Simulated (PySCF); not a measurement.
One ligand Y is varied and pulled off as a radical: Ti(OCH3)3–Y. Gas-phase values, no solvent. One relaxed conformer stands for each flexible species; it need not be the lowest. Multiplicities are imposed; where one is given, others were not computed. Strings in code marks are SMILES.

A: free radical CH3 (`[CH3]`)
B: free radical N(CH3)2 (`C[N]C`)
C: free radical NH2
D: free radical SH

Question: Put the candidates in order of highest occupied spin orbital, lowest first, for PBE-D3(BJ)/def2-TZVP // TPSS-D3(BJ)/def2-SVP run with PySCF.

Answer: C (-7.17 eV), D (-6.12 eV), B (-5.57 eV), A (-5.38 eV)
